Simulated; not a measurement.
# Smallest direct gap on the k points sampled of 4H SiC at several levels of theory

No measured gap is given here.

| level (code) | value (eV) | cell (Å³/atom) |
|---|---|---|
| LDA | 3.28 | 10.36 |
| PBE | 3.32 | 10.36 |
| PBE-D3(BJ) | 3.35 | 10.28 |
| r²SCAN | 3.75 | 10.36 |
| PBE0 | 5.07 | 10.36 |

Computed values are for a static lattice.  Values are at the measured cell; PBE-D3(BJ) at the level's own equilibrium cell. Cutoffs differ between the levels. The k mesh is 9 × 9 × 4 for PBE0 and 12 × 12 × 4 for the others, so PBE0's smallest direct gap is taken over different k points. The program's density-functional and Hartree–Fock values are scalar-relativistic unless marked +SOC, with PAW data made under PBE.

The program is a first-principles code.
